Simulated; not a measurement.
# Corundum V₂O₃

Calculation: r²SCAN (plane waves, PAW).

Numerical settings: plane-wave cutoff 500 eV, 10×10×10 k mesh, Fermi–Dirac smearing 0.05 eV, magnetic order afm++--, spin-polarised with opposed moments, scalar-relativistic PAW data made under PBE.

Cell (relaxed at this level):

Space group R-3c, hexagonal axes (No. 167); a = 4.9529 Å, b = 4.9529 Å, c = 13.9420 Å, α = 90.00°, β = 90.00°, γ = 120.00°

```csv
atom,site,symmetry,x,y,z
V,12c,3.,0.0000,0.0000,0.1535
O,18e,.2,0.3131,0.3131,0.2500
```
(The calculation used a cell of 10 atoms; values per cell refer to that cell.)

```json
{
  "volume_per_atom": "9.87 Å³/atom",
  "equilibrium_lattice_constant_a": "4.953 Å",
  "lattice_parameter_c": "13.942 Å"
}
```

Note: the magnetic order was assumed, not searched for or taken from measurement; the relaxation could not lower the start's symmetry, so the cell can be a saddle point above a distorted one.

Static lattice: no zero-point or thermal effects.

The result took about 40 core-minutes (a rough figure).

The program is a quantum-chemistry and plane-wave code.
